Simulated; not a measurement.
**ZrCrF6: from a trial structure to a relaxed crystal**

Computed with an electronic-structure code, DFT PBE, scalar-relativistic, plane waves, PAW. Cutoff 420 eV, Γ-centred k mesh, Gaussian smearing, collinear spin, first started from parallel moments.

The start puts ZrCrF6 on the sites of a reported CsBrF6 cell (R-3, No. 148), with Cr in place of Cs, Zr in place of Br, at a guessed volume.

```
CELL_PARAMETERS angstrom
3.99703 2.30769 2.72050
-3.99703 2.30769 2.72050
0.00000 -4.61538 2.72050
ATOMIC_POSITIONS crystal
Zr 0.00000 0.00000 0.00000
Cr 0.50000 0.50000 0.50000
F 0.92220 0.29580 0.19110
F 0.29580 0.19110 0.92220
F 0.19110 0.92220 0.29580
F 0.07780 0.70420 0.80890
F 0.70420 0.80890 0.07780
F 0.80890 0.07780 0.70420
```

Steps on the 3×3×3 mesh (8 atoms). 12 of 43 steps are shown, and the free energy counts from the last. Trial steps that were taken back and renewals of the plane-wave basis can be among the rows.

| step | ΔF (meV/atom) | V (Å³/atom) | P (GPa) | largest force component (eV/Å) |
| --- | --- | --- | --- | --- |
| 1 | 841.8 | 18.82 | 8.98 | 3.061 |
| 5 | 345.1 | 13.35 | 0.00 | 0.151 |
| 9 | 249.2 | 15.02 | 2.46 | 0.302 |
| 12 | 241.8 | 15.39 | -0.50 | 0.052 |
| 16 | 238.0 | 14.78 | -1.59 | 0.201 |
| 20 | 236.0 | 14.68 | -0.01 | 0.001 |
| 24 | 144.7 | 15.36 | 1.54 | 0.025 |
| 28 | 87.9 | 15.60 | 2.63 | 0.005 |
| 32 | 49.2 | 16.74 | -0.42 | 0.024 |
| 35 | 17.1 | 16.99 | 0.67 | 0.011 |
| 39 | 1.8 | 17.47 | 0.17 | 0.006 |
| 43 | 0.0 | 17.53 | 0.07 | 0.010 |

A final relaxation ran on a 12×12×12 mesh. The relaxed crystal, R-3 (No. 148):

Space group R-3:H (No. 148). a = 5.834 Å, b = 5.834 Å, c = 14.275 Å, α = 90.00°, β = 90.00°, γ = 120.00°
```tsv
atom	site	symmetry	x	y	z
Zr	3a	-3.	0.0000	0.0000	0.0000
Cr	3b	-3.	0.3333	0.6667	0.1667
F	18f	1	0.6722	0.8447	0.0820
```

For ZrCrF6, the volume per atom is 17.53 Å³. The density is 3.05 g/cm³, the energy over the elements is -3.15 eV/atom and the gap on the 12×12×12 mesh is 0 eV (a metal). The net moment per atom is 0.50 μB and the largest site moment is 3.21 μB.

Formation energies are uncorrected and refer to the elements' standard structures at the same level (F₂ as a molecule).

The final run used a 12×12×12 mesh on its 8-atom cell and 0.10 eV smearing. For metals, differences of a few meV/atom aren't resolved.

Symmetry constrained the relaxation, so the result can be a saddle point.

Cost: 4 runs of about 17 core-minutes in all, on Arm Neoverse V2 (shared hosts).